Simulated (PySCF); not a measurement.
Highest orbital energy against ionisation energy along the halogens

Calculated with PySCF 2.14, no spin-orbit coupling. Each cell gives −ε(HOMO) / ΔSCF in eV; NIST values include spin-orbit coupling, (s) semi-empirical, (t) theoretical.

| species | UHF | LDA | PBE | PBE0 | r2SCAN | NIST (lowest levels) |
| --- | --- | --- | --- | --- | --- | --- |
| F (aug-cc-pVTZ, non-relativistic) | 18.512 / 15.674 | 10.378 / 17.972 | 10.311 / 17.668 | 12.574 / 17.460 | 10.804 / 17.561 | 17.423 |
| Cl (aug-cc-pV(T+d)Z, non-relativistic) | 13.091 / 11.775 | 8.218 / 13.207 | 8.139 / 12.978 | 9.609 / 12.962 | 8.471 / 13.011 | 12.968 |
| Br (aug-cc-pVTZ-PP with ECP10MDF, ECP) | 11.776 / 10.717 | 7.534 / 12.032 | 7.410 / 11.752 | 8.728 / 11.768 | 7.743 / 11.835 | 11.814 |
| I (aug-cc-pVTZ-PP with ECP28MDF, ECP) | 10.406 / 9.546 | 6.851 / 10.784 | 6.708 / 10.498 | 7.859 / 10.525 | 6.986 / 10.531 | 10.451 |
| At (aug-cc-pVTZ-PP with ECP60MDF, ECP) | 9.768 / 8.984 | 6.511 / 10.259 | 6.340 / 9.953 | 7.416 / 9.966 | 6.589 / 9.930 | 9.318 |

Task: How far is −ε(HOMO) from ΔSCF on average for each method, and why?

Result: UHF 1.37 eV; LDA -4.95 eV; PBE -4.79 eV; PBE0 -3.30 eV; r2SCAN -4.46 eV. Hartree-Fock orbital energies lack relaxation and so exceed the ΔSCF value; semilocal functionals have convex E(N) from self-interaction, so their HOMO lies far too high; exact exchange moves hybrids part of the way back.
